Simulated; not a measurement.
One start relaxed at several levels (unnamed code in def2-TZVP; correlated levels with the program's default frozen cores; PBE unrestricted, r2SCAN unrestricted, B3LYP (VWN5) unrestricted, PBE0 unrestricted, CCSD(T) unrestricted): water, multiplicity 1.

```xyz
3

O      0.0001     0.4190    -0.0009
H     -0.7873    -0.1993    -0.0085
H      0.7872    -0.2196     0.0094
```
Charge 0, spin multiplicity 1.

CCSD(T) started from a stationary point reached with PBE0/def2-TZVP. Bonds are judged by distance (1.2 times the sum of covalent radii, 1.32 for bridging hydrogen, 1.5 where pieces are held stiffly; atoms across a flat four-ring of two O, N, S or halogen bridges, and doubly bridged s-block atoms, are not joined).

| level | first stationary point | lowering from it (kcal/mol) | final structure | point group | O–H bonds (Å) | lowest mode (cm⁻¹) | rough cost (core-s, shared machine) |
|---|---|---|---|---|---|---|---|
| PBE | minimum | 0.0 | same bonds | C2v | 0.971 | 1584 | 3 |
| r2SCAN | minimum | 0.0 | same bonds | C2v | 0.962 | 1625 | 5 |
| B3LYP (VWN5) | minimum | 0.0 | same bonds | C2v | 0.963 | 1616 | 5 |
| PBE0 | minimum | 0.0 | same bonds | C2v | 0.960 | 1623 | 5 |
| CCSD(T) | minimum | 0.0 | same bonds | C2v | 0.963 | 1630 | 20 (from a pre-relaxed start) |

No other multiplicity that converged ends lower.
PBE, r2SCAN, B3LYP (VWN5), PBE0: At the end point <S²> = 0.00.
CCSD(T): At the end point <S²> of the reference = 0.00.
